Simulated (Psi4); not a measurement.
Input for Psi4:
```
memory 2 GB

molecule {
1 2
C    -0.50390000   -0.01360000    0.01140000
S     1.12520000    0.78930000   -0.10180000
H    -0.59580000   -0.52580000    0.96380000
H    -1.23950000    0.78140000   -0.05410000
H    -0.63110000   -0.70500000   -0.81550000
H     1.84520000   -0.32630000   -0.00380000
}

set {
  basis 6-31g**
  reference uks
}

energy('r2scan')
print_variables()
```

What does this run give for the total energy, nuclear repulsion energy, <S^2>, number of basis functions?


The total energy is -438.2852 Eh and the nuclear repulsion energy is 56.4425 Eh. The <S^2> comes out as 0.756 and the number of basis functions is 54.

These values belong to the state on which the SCF converged, which isn't shown to be the lowest.
